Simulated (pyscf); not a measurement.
GeH₂ (SMILES [GeH2]) [singlet] + HF (SMILES F) + H₂O (SMILES O) -> F–GeH₃ (SMILES [F][GeH3]) + H₂O (SMILES O), a multi-bond step (singlet surface; F–H, H–O broken, F–Ge, Ge–H, H–O formed). Single points on ωB97X-D3(BJ)/def2-SVP structures (PySCF, gas phase). MP2 and CC: frozen core, UHF for open shells. ΔMP2 is the change of the MP2 total energy from the triple- to the quadruple-zeta basis. Energies in kcal/mol from the separated reactants.

Small-basis levels: PySCF, no dispersion term, spherical d functions. AM1 to PM7: differences of heats of formation from MOPAC, which are fitted to 298 K values and so differ in kind from electronic energies by zero-point and thermal terms. 

```tsv
level	barrier	reaction energy
HF/STO-3G	-31.2	-90.4
HF/6-31G*+LANL2DZ	-0.4	-53.4
MP2/6-31G*+LANL2DZ	-21.5	-62.2
SVWN5/6-31G*+LANL2DZ	-55.7	-63.8
B3LYP/LANL2DZ	-27.6	-55.5
B3LYP/6-311+G**+LANL2DZ	-12.4	-48.7
AM1	2.2	-46.4
CCSD(T)/def2-TZVPP + ΔMP2(QZVPP)	-11.9	-52.7
```

Against the last row the barrier runs from -43.8 (SVWN5/6-31G*+LANL2DZ) to +14.1 kcal/mol (AM1). CCSD(T)/def2-TZVPP + ΔMP2(QZVPP) has limits of its own. On the reactant side the descent ends in an adduct with a F–Ge contact, 24.2 kcal/mol under the separated species and 6.4 kcal/mol under the saddle at ωB97X-D3(BJ)/def2-TZVP. On the product side the descent ends in a complex, 5.2 kcal/mol under the separated species and 44.3 kcal/mol under the saddle at ωB97X-D3(BJ)/def2-TZVP. At CCSD(T) the saddle lies under the separated reactants, which points to a path from their complex (located at ωB97X-D3(BJ) alone). What is counted as formed (F–Ge) is already present as a longer contact in the reactant adduct; forming that adduct is a step of its own. At ωB97X-D3(BJ)/def2-TZVP the barrier from the zero used here is -17.8 kcal/mol. This is the saddle that the search found; another between the same sides may lie lower. The CCSD(T) − MP2 part came from the unnamed code, without density fitting, on the same reference. The frozen core leaves the outer d or s,p core shells of the metals and heavy elements correlated in the MP2 and CC values, and def2-TZVPP describes them poorly, which can shift differences by a few kcal/mol. In the def2 sets elements up to Kr have no core potential.
